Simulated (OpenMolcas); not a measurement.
# H2O+ (SMILES [OH2+]), step by step

We compute a single-point energy (UHF/3-21G), then a single-point energy (CASSCF(3,3)/3-21G), then the energy (CASPT2(3,3)/3-21G), then a single-point energy (SC-NEVPT2(3,3)/3-21G), then the energy (MRCI(3,3)/3-21G) of H2O+. 

The calculation is run with OpenMolcas 26.06.

### 1 The molecule

H2O+ has 3 atoms, charge +1, and is taken as a doublet. As SMILES, `[OH2+]`. The O1–H2 distance was set to 1.507 Å, away from the relaxed value. At this shape a bond of the SMILES string is far longer than usual.

Bond lengths: O1–H3 1.005 Å. A long bond or contact: O1–H2 1.507 Å.

### 2 The energy at UHF/3-21G (run 1)

step1.inp

```
&GATEWAY
 BasLib=$CurrDir
 Coord
 3
 angstrom
 O       -0.631625      -0.073538      -0.349877
 H        0.490020       0.658280       0.340630
 H       -0.606185      -1.072648      -0.451117
 Basis=3-21G
 Group=NoSym

&SEWARD

&SCF
 UHF
 Charge=1
 Spin=2
 Scramble=0.25
 PrOrbitals=1 1
```

The basis set 3-21G is read from a file made from the Basis Set Exchange's data (not shown).

Started as:

```
$ export MOLCAS_MEM=1860
$ pymolcas step1.inp > step1.log
```

The log of the run:

```text
--- Start Module: gateway ---
[...]
--- Stop Module: gateway /rc=_RC_ALL_IS_WELL_ ---
--- Start Module: seward ---
[...]
      Basis functions           13
--- Stop Module: seward /rc=_RC_ALL_IS_WELL_ ---
--- Start Module: scf ---
[...]
       Convergence after  21 Iterations
[...]
::    Total SCF energy                                -75.1357810478
[...]
      Total spin, S                                     0.5365782222
[...]
      Total electronic charge=    9.000000
      Total            charge=    1.000000
[...]
      Dipole Moment (debye):
      Origin of the operator (angstrom)=   -0.5674   -0.0885   -0.3169
                   X=  3.1691E+00               Y= -5.1943E-01               Z=  1.6532E+00           Total=  3.6119E+00
      Center of Charge (angstrom)
[...]
--- Stop Module: scf /rc=_RC_ALL_IS_WELL_ ---
[...]
```

Wall time 1.7 s (1 thread of Arm Neoverse V2, shared host); peak memory 0.37 GiB.

### 3 The energy at CASSCF(3,3)/3-21G (run 2)

step2.inp

```
* H2O CASSCF

&GATEWAY
  BasLib = $CurrDir
  Coord
  3
  angstrom
  O       -0.631625      -0.073538      -0.349877
  H        0.490020       0.658280       0.340630
  H       -0.606185      -1.072648      -0.451117
  Basis = 3-21G
  Group = NoSym

&SEWARD

&RASSCF
  FileOrb = $CurrDir/step1.UnaOrb
  Spin = 2
  Nactel = 3 0 0
  Inactive = 3
  Ras2 = 3
  OrbListing = Nothing
```

The basis set 3-21G is read from a file made from the Basis Set Exchange's data (not shown).

Started as:

```
$ export MOLCAS_MEM=1860
$ pymolcas step2.inp > step2.log
```

The log of the run:

```text
--- Start Module: gateway ---
[...]
--- Stop Module: gateway /rc=_RC_ALL_IS_WELL_ ---
--- Start Module: seward ---
[...]
      Basis functions           13
--- Stop Module: seward /rc=_RC_ALL_IS_WELL_ ---
--- Start Module: rasscf ---
[...]
      Number of active orbitals                  3
[...]
      Spin quantum number                      0.5
[...]
      Active orbitals                            3
[...]
      Number of CSFs                             8
[...]
      Number of root(s) required                 1
[...]
      Convergence after 10 iterations
[...]
      printout of CI-coefficients larger than  0.05 for root  1
      energy=     -75.164635
      conf/sym  111     Coeff  Weight
             1  2u0  -0.98093 0.96223
             4  udu  -0.07541 0.00569
             8  0u2  -0.17376 0.03019
      Natural orbitals and occupation numbers for root  1
      sym 1:   1.932035   1.000000   0.067965
      ************************************************************************************************************************
      *                                                    Final results                                                     *
[...]
::    RASSCF root number  1 Total energy:    -75.16463497
[...]
      Total electronic charge=    9.000000
      Total            charge=    1.000000
[...]
      Dipole Moment (debye):
      Origin of the operator (angstrom)=   -0.5674   -0.0885   -0.3169
                   X=  2.7222E+00               Y= -8.6029E-01               Z=  1.3724E+00           Total=  3.1677E+00
      Center of Charge (angstrom)
[...]
--- Stop Module: rasscf /rc=_RC_ALL_IS_WELL_ ---
[...]
```

Wall time 1.6 s (1 thread of Arm Neoverse V2, shared host); peak memory 0.36 GiB.

### 4 A single-point energy at CASPT2(3,3)/3-21G (run 3)

step3.inp

```
* H2O CASPT2
&GATEWAY
BasLib=$CurrDir
Coord
3
angstrom
O       -0.631625      -0.073538      -0.349877
H        0.490020       0.658280       0.340630
H       -0.606185      -1.072648      -0.451117
Basis=3-21G
Group=NoSym
&SEWARD
&RASSCF
FileOrb=$CurrDir/step2.RasOrb
Spin=2
Nactel=3 0 0
Inactive=3
Ras2=3
OrbListing=Nothing
&CASPT2
Imaginary=0.1
Frozen=1
```

The basis set 3-21G is read from a file made from the Basis Set Exchange's data (not shown).

Started as:

```
$ export MOLCAS_MEM=1860
$ pymolcas step3.inp > step3.log
```

The log of the run:

```text
--- Start Module: gateway ---
[...]
--- Stop Module: gateway /rc=_RC_ALL_IS_WELL_ ---
[...]
      Basis functions           13
[...]
--- Start Module: rasscf ---
[...]
      Number of active orbitals                  3
[...]
      Spin quantum number                      0.5
[...]
      Active orbitals                            3
[...]
      Number of CSFs                             8
[...]
      Number of root(s) required                 1
[...]
      Convergence after  4 iterations
[...]
      printout of CI-coefficients larger than  0.05 for root  1
      energy=     -75.164635
      conf/sym  111     Coeff  Weight
             1  2u0  -0.98093 0.96223
             4  udu  -0.07541 0.00569
             8  0u2  -0.17376 0.03019
      Natural orbitals and occupation numbers for root  1
      sym 1:   1.932034   1.000000   0.067966
      ************************************************************************************************************************
      *                                                    Final results                                                     *
[...]
::    RASSCF root number  1 Total energy:    -75.16463497
[...]
      Total electronic charge=    9.000000
      Total            charge=    1.000000
[...]
      Dipole Moment (debye):
      Origin of the operator (angstrom)=   -0.5674   -0.0885   -0.3169
                   X=  2.7222E+00               Y= -8.6031E-01               Z=  1.3724E+00           Total=  3.1676E+00
      Center of Charge (angstrom)
[...]
--- Stop Module: rasscf /rc=_RC_ALL_IS_WELL_ ---
--- Start Module: caspt2 ---
[...]
      E2 (Variational):          -0.0780061033
      Total energy:             -75.2426410737
[...]
      Reference weight:           0.98069
[...]
::    CASPT2 Root  1     Total energy:    -75.24264107
[...]
--- Stop Module: caspt2 /rc=_RC_ALL_IS_WELL_ ---
[...]
```

It took 1.6 s on 1 thread of Arm Neoverse V2, shared host; peak memory 0.37 GiB.

### 5 The energy at SC-NEVPT2(3,3)/3-21G (run 4)

step4.input

```
&GATEWAY
 BASLIB = $CurrDir
 COORD
 3
 angstrom
 O       -0.631625      -0.073538      -0.349877
 H        0.490020       0.658280       0.340630
 H       -0.606185      -1.072648      -0.451117
 BASIS = 3-21G
 GROUP = NoSym

&SEWARD

&RASSCF
 FILEORB = $CurrDir/step2.RasOrb
 SPIN = 2
 NACTEL = 3 0 0
 INACTIVE = 3
 RAS2 = 3
 ORBLISTING = Nothing

&CASPT2
 SC-NEVPT2
 FROZEN = 1
```

The basis set 3-21G is read from a file made from the Basis Set Exchange's data (not shown).

Started as:

```
$ export MOLCAS_MEM=1860
$ pymolcas step4.input > step4.log
```

The log of the run:

```text
--- Start Module: gateway ---
[...]
--- Stop Module: gateway /rc=_RC_ALL_IS_WELL_ ---
[...]
      Basis functions           13
[...]
--- Start Module: rasscf ---
[...]
      Number of active orbitals                  3
[...]
      Spin quantum number                      0.5
[...]
      Active orbitals                            3
[...]
      Number of CSFs                             8
[...]
      Number of root(s) required                 1
[...]
      Convergence after  4 iterations
[...]
      printout of CI-coefficients larger than  0.05 for root  1
      energy=     -75.164635
      conf/sym  111     Coeff  Weight
             1  2u0  -0.98093 0.96223
             4  udu  -0.07541 0.00569
             8  0u2  -0.17376 0.03019
      Natural orbitals and occupation numbers for root  1
      sym 1:   1.932034   1.000000   0.067966
      ************************************************************************************************************************
      *                                                    Final results                                                     *
[...]
::    RASSCF root number  1 Total energy:    -75.16463497
[...]
      Total electronic charge=    9.000000
      Total            charge=    1.000000
[...]
      Dipole Moment (debye):
      Origin of the operator (angstrom)=   -0.5674   -0.0885   -0.3169
                   X=  2.7222E+00               Y= -8.6031E-01               Z=  1.3724E+00           Total=  3.1676E+00
      Center of Charge (angstrom)
[...]
--- Stop Module: rasscf /rc=_RC_ALL_IS_WELL_ ---
--- Start Module: caspt2 ---
[...]
      E2 (Variational):          -0.0802444374
[...]
      E2 (Variational):          -0.0799106736
      Total energy:             -75.2445456440
[...]
      Reference weight:           0.97929
[...]
::    SC-NEVPT2 Root  1     Total energy:    -75.24454564
[...]
```

It took 1.6 s on 1 thread of Arm Neoverse V2, shared host; peak memory 0.37 GiB.

### 6 The energy at MRCI(3,3)/3-21G (run 5)

step5.inp

```
* H2O MRCI
&GATEWAY
BasLib=$CurrDir
Coord
3
angstrom
O       -0.631625      -0.073538      -0.349877
H        0.490020       0.658280       0.340630
H       -0.606185      -1.072648      -0.451117
Basis=3-21G
Group=NoSym
&SEWARD
&RASSCF
FileOrb=$CurrDir/step2.RasOrb
Spin=2
Nactel=3 0 0
Inactive=3
Ras2=3
OrbListing=Nothing
&MOTRA
LumOrb
Frozen=1
&GUGA
Electrons=7
Spin=2
Inactive=2
Active=3
CIAll=1
&MRCI
SDCI
```

The basis set 3-21G is read from a file made from the Basis Set Exchange's data (not shown).

Started as:

```
$ export MOLCAS_MEM=1860
$ pymolcas step5.inp > step5.log
```

The log of the run:

```text
--- Start Module: gateway ---
[...]
--- Stop Module: gateway /rc=_RC_ALL_IS_WELL_ ---
[...]
      Basis functions           13
[...]
      Number of active orbitals                  3
[...]
      Spin quantum number                      0.5
[...]
      Active orbitals                            3
[...]
      Number of CSFs                             8
[...]
      Number of root(s) required                 1
[...]
      Convergence after  4 iterations
[...]
      printout of CI-coefficients larger than  0.05 for root  1
      energy=     -75.164635
      conf/sym  111     Coeff  Weight
             1  2u0  -0.98093 0.96223
             4  udu  -0.07541 0.00569
             8  0u2  -0.17376 0.03019
      Natural orbitals and occupation numbers for root  1
      sym 1:   1.932034   1.000000   0.067966
      ************************************************************************************************************************
      *                                                    Final results                                                     *
[...]
::    RASSCF root number  1 Total energy:    -75.16463497
[...]
      Dipole Moment (debye):
      Origin of the operator (angstrom)=   -0.5674   -0.0885   -0.3169
                   X=  2.7222E+00               Y= -8.6031E-01               Z=  1.3724E+00           Total=  3.1676E+00
      Center of Charge (angstrom)
[...]
--- Start Module: guga ---
[...]
       (But an ACPF correction will be computed)
       USE THE DEFAULT ACPF G-VALUE GFAC=  0.28571428571428570
[...]
                      CI ENERGY:   -75.24989636
[...]
                ACPF CORRECTION:    -0.00160458
[...]
      Total electronic charge=    9.000000
      Total            charge=    1.000000
[...]
     ACPF CORRECTION:     -0.00160458
[...]
  CI State   1     Total energy:    -75.24989636     QDav:     -0.00226344     QACPF:     -0.00160458
[...]
```

It took 1.7 s on 1 thread of Arm Neoverse V2, shared host; peak memory 0.37 GiB.

### 7 Summary of results

```
                                            quantity         value
                      run 1, UHF/3-21G: total energy  -75.13578 Eh
run 1, UHF/3-21G: HOMO energy (highest over α and β)     -23.81 eV
 run 1, UHF/3-21G: LUMO energy (lowest over α and β)      -7.40 eV
                              run 1, UHF/3-21G: ⟨S²⟩         0.824
              run 2, CASSCF(3,3)/3-21G: total energy  -75.16463 Eh
              run 3, CASPT2(3,3)/3-21G: total energy  -75.24264 Eh
           run 4, SC-NEVPT2(3,3)/3-21G: total energy  -75.24455 Eh
                run 5, MRCI(3,3)/3-21G: total energy  -75.24990 Eh
```

Mulliken charges (run 1, UHF/3-21G) run from -0.15 on O1 to +0.60 on H2. Mulliken charges (run 2, CASSCF(3,3)/3-21G) run from -0.07 on O1 to +0.56 on H3.
